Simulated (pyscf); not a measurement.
One four-centre exchange on the singlet surface with elements of a group swapped. ωB97M-D3(BJ)/def2-TZVP, kcal/mol, from the separated reactants. Single points on ωB97X-D3(BJ)/def2-SVP structures (PySCF, gas phase).

| step | barrier | reaction energy | imaginary mode (i cm⁻¹) |
|---|---|---|---|
| `[SiH3][O][Ti]([Cl])([Cl])[Cl]` + `[H][H]` → `[Cl][TiH]([Cl])[Cl]` + `[OH][SiH3]` | 41.4 | +38.9 | 1331 |
| `[SiH3][O][Hf]([Cl])([Cl])[Cl]` + `[H][H]` -> `[Cl][HfH]([Cl])[Cl]` + `[OH][SiH3]` | (withheld) | (withheld) | 1139 |

**Question.** Complete the blanks.

**Answer.** 
- `[SiH3][O][Hf]([Cl])([Cl])[Cl]` + `[H][H]` -> `[Cl][HfH]([Cl])[Cl]` + `[OH][SiH3]`, barrier: 36.7
- `[SiH3][O][Hf]([Cl])([Cl])[Cl]` + `[H][H]` -> `[Cl][HfH]([Cl])[Cl]` + `[OH][SiH3]`, reaction energy: +45.3

Row 1: On the product side the descent ends in an adduct with a O–Ti contact, 16.4 kcal/mol under the separated species and 14.2 kcal/mol under the saddle at ωB97X-D3(BJ)/def2-TZVP. Row 2: On the product side the descent ends in an adduct with a Hf–O contact, 21.9 kcal/mol under the separated species and 8.9 kcal/mol under the saddle at ωB97X-D3(BJ)/def2-TZVP. Each row is the saddle that its search found. Elements past Kr carry the def2 core potentials, without spin-orbit coupling.
